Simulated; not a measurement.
The same path of BH3N (5 atoms, charge 0, multiplicity 2) was run 3 times with different band settings. Lost on the way: B1–H4. Made: N2–H4.

The calculation used UKS PBE0-D4/def2-TZVP.

Relaxed end points:

```xyz
5
Properties=species:S:1:pos:R:3
B -0.310 -0.371 -0.092
N 0.522 0.663 -0.021
H -0.363 -1.138 0.843
H -1.002 -0.554 -1.059
H 1.202 1.327 0.288
```

```xyz
5
Properties=species:S:1:pos:R:3
B -0.412 -0.788 0.287
N 0.048 0.317 -0.386
H -0.054 -1.131 1.375
H -0.276 0.577 -1.303
H 0.743 0.951 -0.015
```

Common settings: movable images 9; climbing image yes; spring 5.0 eV/Å²; optimiser quadratic models (default); iteration limit 60; end points relaxed.

| run | start path | force threshold |
| --- | --- | --- |
| 1 | through a guess of the saddle point | 0.03 eV/Å |
| 2 | straight line | 0.03 eV/Å |
| 3 | through a guess of the saddle point | 0.5 eV/Å |

What does each run give, and how far can it be trusted?

Run 1: converged after 16 iterations, highest image 1.546 eV above the first end. A vibrational analysis at the climbing image gives one clearly imaginary mode, 1785i cm⁻¹: a first-order saddle point.
Run 2: converged after 9 iterations, highest image 1.548 eV above the first end. Another band between the same ends (9 images) ends at a top of the same energy, where a vibrational analysis finds 1 clearly imaginary mode.
Run 3: converged after 6 iterations, highest image 1.551 eV above the first end. The threshold of 0.5 eV/Å is loose, so the images may lie well off the minimum-energy path. The order of the stationary point at the top wasn't checked.

Wall-clock times: PBE0-D4/def2-TZVP relaxation (2 runs, 5 atoms), 7.2 to 11 s each; PBE0-D4/def2-TZVP vibrational analysis, 16 s; PBE0-D4/def2-TZVP path search (3 runs, 5 atoms), 41 s to 1.8 min each. They ran on 2 threads of AMD EPYC 7R13 (Zen 3). Launch command: `dft run input.yaml --threads 2 --pin off --max-ram 3072MiB --backend cpu --events-out ev --progress --plain --runs-dir out`. Each time covers all that its run computed. The hosts were shared, and the program was a development build.
